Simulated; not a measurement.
Input file:

```yaml
crystal:
  periodic: [false, false, false]
  atoms:
    - {symbol: Al, position_ang: [0.000000, 0.000000, 0.000000]}
    - {symbol: N, position_ang: [0.000000, 0.000000, 1.789283]}
basis:
  gaussian: {orbitals: "6-31++G**", fitting: {mean_field: def2-universal-jkfit}}
total_charge: 1
magnetization: {spin_polarized: false, initial_magnetization: 1}
correlation: {method: sc_nevpt2, electrons: outside_noble_gas, active_space: {window: {electrons: 3, orbitals: 3}, states: [{multiplicity: 2, weights: [1, 1]}], root: 2}}
```

```sh
$ dft run in.yaml --threads 1 --pin off --events-out ev --progress --plain --max-ram 2393MiB
```

Q: What does the program do with this input?

A: Refused. The input was made wrong on purpose (root beyond the states), so the run isn't a sound calculation of what was asked.
```
Error: the active space averages no state 2, counted from zero
```

Timing: the run behind this (2 atoms in its input) lasted 0.03 s of wall time on one thread of Arm Neoverse V2. The host was shared with other jobs. The program was a development build.
